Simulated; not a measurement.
The input (input.yaml):

```yaml
crystal:
  periodic: [false, false, false]
  atoms:
    - { symbol: B, position_ang: [0.154716, 0.020717, 0.085668] }
    - { symbol: H, position_ang: [0.178555, 0.263526, 1.272015] }
    - { symbol: H, position_ang: [1.186648, -0.327852, -0.444304] }
    - { symbol: C, position_ang: [-1.179134, 0.064138, -0.709354] }
    - { symbol: H, position_ang: [-1.583447, -0.962022, -0.562771] }
    - { symbol: H, position_ang: [-1.942664, 0.745199, -0.305629] }
    - { symbol: H, position_ang: [-1.076773, 0.196294, -1.796225] }
basis:
  gaussian: { orbitals: def2-SVP }
hamiltonian:
  xc: pbe0
neb:
  order_check: false
  images: 5
  f_tol: 0.03
  max_iterations: 60
  final_atoms:
    - { symbol: B, position_ang: [-0.65434118, -0.36758202, -0.2054758] }
    - { symbol: H, position_ang: [2.14316623, 0.04061178, 1.0809743] }
    - { symbol: H, position_ang: [2.82787312, 0.25319215, 1.34375453] }
    - { symbol: C, position_ang: [-1.91488882, -0.04279631, -1.02044782] }
    - { symbol: H, position_ang: [-2.61492285, -0.89729564, -0.99618176] }
    - { symbol: H, position_ang: [-2.41377538, 0.84679706, -0.59405926] }
    - { symbol: H, position_ang: [-1.63521012, 0.16707298, -2.06916419] }
  initial_path:
    images:
      - { positions_ang: [[0.154716, 0.020717, 0.085668], [0.178555, 0.263526, 1.272015], [1.186648, -0.327852, -0.444304], [-1.179134, 0.064138, -0.709354], [-1.583447, -0.962022, -0.562771], [-1.942664, 0.745199, -0.305629], [-1.076773, 0.196294, -1.796225]] }
      - { positions_ang: [[0.1028889, 0.01431789, 0.05755175], [0.40780975, 0.16778253, 1.21049597], [1.24854204, -0.20778997, -0.22448919], [-1.24763043, 0.04211346, -0.7401303], [-1.69471547, -0.96079947, -0.58116536], [-1.96681734, 0.77818965, -0.3561029], [-1.11217644, 0.1661859, -1.82675998]] }
      - { positions_ang: [[0.0510618, 0.00791878, 0.02943551], [0.6370645, 0.07203907, 1.14897694], [1.31043607, -0.08772794, -0.00467438], [-1.31612687, 0.02008892, -0.7709066], [-1.80598393, -0.95957694, -0.59955972], [-1.99097069, 0.81118031, -0.40657679], [-1.14757988, 0.1360778, -1.85729495]] }
      - { positions_ang: [[-0.0007653, 0.00151968, 0.00131926], [0.86631924, -0.0237044, 1.08745791], [1.37233011, 0.0323341, 0.21514043], [-1.3846233, -0.00193562, -0.8016829], [-1.9172524, -0.95835441, -0.61795409], [-2.01512403, 0.84417096, -0.45705069], [-1.18298332, 0.1059697, -1.88782993]] }
      - { positions_ang: [[-0.21862393, -0.12151422, -0.06761242], [1.29193491, -0.00226568, 1.0852967], [1.85751111, 0.10595345, 0.59134513], [-1.56137847, -0.01555585, -0.87460454], [-2.14980921, -0.93800149, -0.74402998], [-2.14800782, 0.84504633, -0.50272021], [-1.33372559, 0.12633746, -1.94827468]] }
      - { positions_ang: [[-0.43648255, -0.24454812, -0.13654411], [1.71755057, 0.01917305, 1.0831355], [2.34269212, 0.1795728, 0.96754983], [-1.73813365, -0.02917608, -0.94752618], [-2.38236603, -0.91764856, -0.87010587], [-2.2808916, 0.84592169, -0.54838974], [-1.48446786, 0.14670522, -2.00871943]] }
      - { positions_ang: [[-0.65434118, -0.36758202, -0.2054758], [2.14316623, 0.04061178, 1.0809743], [2.82787312, 0.25319215, 1.34375453], [-1.91488882, -0.04279631, -1.02044782], [-2.61492285, -0.89729564, -0.99618176], [-2.41377538, 0.84679706, -0.59405926], [-1.63521012, 0.16707298, -2.06916419]] }
```

Command:

```bash
$ dft run input.yaml --threads 1 --pin off --max-ram 2048MiB --backend cpu --events-out ev --progress --plain --runs-dir out
```

Hardware: 1 thread of Arm Neoverse V1, with other jobs on the host.

Task: Roughly how long does this run take, and how much memory?

Result: 2.4 min, with a peak of 0.095 GiB, for 29 band iterations.
